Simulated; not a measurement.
We consider 1T (CdI2-type) TaS₂ in its undistorted three-atom cell, described by PBE (PAW). This cell leaves out the charge-density wave of the real crystal, so the zero gaps below hold for the undistorted structure only.

Rigid layers of the crystal as relaxed at this level are moved apart or together:

| run | k mesh | layer repeat (Å) | energy against free layers (meV/Å²) | gap on the mesh (eV) |
|---|---|---|---|---|
| 1 | 12×12×6 | 5.6 | 11.29 | 0.000 |
| 2 | 12×12×6 | 5.75 | 6.39 | 0.000 |
| 3 | 12×12×6 | 5.9 | 3.26 | 0.000 |
| 4 | 12×12×6 | 6.1 | 0.85 | 0.000 |
| 5 | 12×12×6 | 6.4 | -0.68 | 0.000 |
| 6 | 12×12×6 | 6.9 | -1.05 | 0.000 |
| 7 | 12×12×4 | 7.9 | -0.47 | 0.000 |
| 8 | 12×12×4 | 9.9 | -0.02 | 0.000 |

The lowest energy of these points lies at a layer repeat of 6.90 Å.

Spin–orbit coupling is not included.

Note: the cell comes from a level without a dispersion term, which matters for the spacing of layers, chains or molecules.

The program is an electronic-structure code.
